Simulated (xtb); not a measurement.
C₂H₅S, charge +1, singlet, at a GFN2-xTB geometry of the parent state (a state made from the parent by changing its charge); xtb with GFN1-xTB.

The xtb input:
```
$ xtb mol.xyz --gfn 1 --chrg 1 --uhf 0 --json

# file mol.xyz
8

C      1.53299942     0.71450865    -0.07982546
C      0.06095953     0.70378944    -0.22714829
S     -0.80517238    -0.73669354     0.18351772
H     -2.02845725    -0.24935278    -0.03240556
H     -0.41201640     1.36171374    -0.93464300
H      1.87938030     1.72772034     0.12702719
H      1.83695475     0.06093026     0.73566701
H      2.04314293     0.37629641    -0.99008672
```

### Question
Predict the main parts of the log of this xtb run.

### Answer

```
   ID    Z sym.   atoms
    1    6 C      1, 2
    2   16 S      3
    3    1 H      4-8

           -------------------------------------------------
          |                Calculation Setup                |
           -------------------------------------------------

           -------------------------------------------------
          |                 G F N 1 - x T B                 |
           -------------------------------------------------

          ...................................................
          :                      SETUP                      :
          :.................................................:
          :  # basis functions                  28          :
          :  # atomic orbitals                  27          :
          :  # shells                           17          :
          :  # electrons                        18          :
          :  # halogen bonds                     0          :
          :  max. iterations                   250          :
          :  Hamiltonian                  GFN1-xTB          :
          :  restarted?                      false          :
          :  GBSA solvation                  false          :
          :  PC potential                    false          :
          :  electronic temp.          300.0000000     K    :
          :  accuracy                    1.0000000          :
          :  -> integral cutoff          0.2500000E+02      :
          :  -> integral neglect         0.1000000E-07      :
          :  -> SCF convergence          0.1000000E-05 Eh   :
          :  -> wf. convergence          0.2000000E-04 e    :
          :  Broyden damping             0.4000000          :
          :  net charge                          1          :
          :  unpaired electrons                  0          :
          ...................................................

 iter      E             dE          RMSdq      gap      omega  full diag
   1    -10.1228868 -0.101229E+02  0.648E+00    3.75       0.0  T
   2    -10.1085951  0.142916E-01  0.516E+00    2.60       1.0  T
   3    -10.1496531 -0.410580E-01  0.301E+00    3.36       1.0  T
   4    -10.1921974 -0.425443E-01  0.356E-01    2.91       1.0  T
   5    -10.1925563 -0.358837E-03  0.954E-02    2.96       1.0  T
   6    -10.1925677 -0.113996E-04  0.487E-02    2.97       1.0  T
   7    -10.1925907 -0.229846E-04  0.866E-03    2.96       4.1  T
   8    -10.1925910 -0.345089E-06  0.108E-03    2.96      32.8  T
[...]
         :: total energy             -10.086488956723 Eh    ::
[...]
        17                         -0.3136144              -8.5339
        18                         -0.3068000              -8.3485
        19                         -0.2791883              -7.5971
        20                         -0.2699355              -7.3453
       ...                                ...                  ...
        27                          0.2334902               6.3536
      -------------------------------------------------------------
                  HL-Gap            0.1089129 Eh            2.9637 eV
             Fermi-level           -0.6631531 Eh          -18.0453 eV

  Mulliken/CM5 charges         n(s)   n(p)   n(d)
     1C    -0.07941 -0.22397   1.025  3.055  0.000
     2C     0.21752  0.16847   1.160  2.622  0.000
     3S     0.09090  0.00279   1.925  3.982  0.001
     4H     0.25730  0.32591   0.743  0.000  0.000
     5H     0.12325  0.18028   0.877  0.000  0.000
     6H     0.12830  0.18000   0.872  0.000  0.000
     7H     0.10647  0.15987   0.894  0.000  0.000
     8H     0.15566  0.20665   0.844  0.000  0.000

Wiberg/Mayer (AO) data.
largest (>0.10) Wiberg bond orders for each atom

 ---------------------------------------------------------------------------
     #   Z sym  total        # sym  WBO       # sym  WBO       # sym  WBO
 ---------------------------------------------------------------------------
     1   6 C    3.974 --     2 C    1.158     7 H    0.967     6 H    0.927
                             8 H    0.869
     2   6 C    3.814 --     3 S    1.599     1 C    1.158     5 H    0.967
     3  16 S    2.637 --     2 C    1.599     4 H    0.919
     4   1 H    0.939 --     3 S    0.919
     5   1 H    0.986 --     2 C    0.967
     6   1 H    0.984 --     1 C    0.927
     7   1 H    0.989 --     1 C    0.967
     8   1 H    0.976 --     1 C    0.869
 ---------------------------------------------------------------------------

Topologies differ in total number of bonds
Writing topology from bond orders to xtbtopo.mol

 dipole moment from electron density (au)
     X       Y       Z
  -0.2039   0.7761  -0.4465  total (Debye):    2.334

           -------------------------------------------------
          | TOTAL ENERGY              -10.086488956723 Eh   |
          | GRADIENT NORM               0.080682125962 Eh/α |
          | HOMO-LUMO GAP               2.963671085011 eV   |
           -------------------------------------------------

normal termination of xtb
```
